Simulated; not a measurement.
bcc Ta was calculated with PBE (PAW).

A relaxed, unreconstructed slab of the (100) face has 8 atoms, two equal faces of 11.025 Å² each and an energy of -79454.5872 eV. A bulk cell of 2 atoms with the same orientation and in-plane k mesh has -19864.5014 eV. Energies are extrapolated to zero smearing.

Run with plane-wave cutoff 500 eV, 16×16×1 k mesh (along the axes of the cell as run), Fermi–Dirac smearing 0.1 eV, scalar-relativistic PAW data made under PBE.

Worked out: γ = (E_slab − N E_bulk per atom)/2A = [-79454.5872 − 8 × (-19864.5014/2)]/(2 × 11.025) = 0.1550 eV/Å². With 16.022 J/m² per eV/Å² this is 2.48 J/m², or 1.71 eV per surface cell and face.
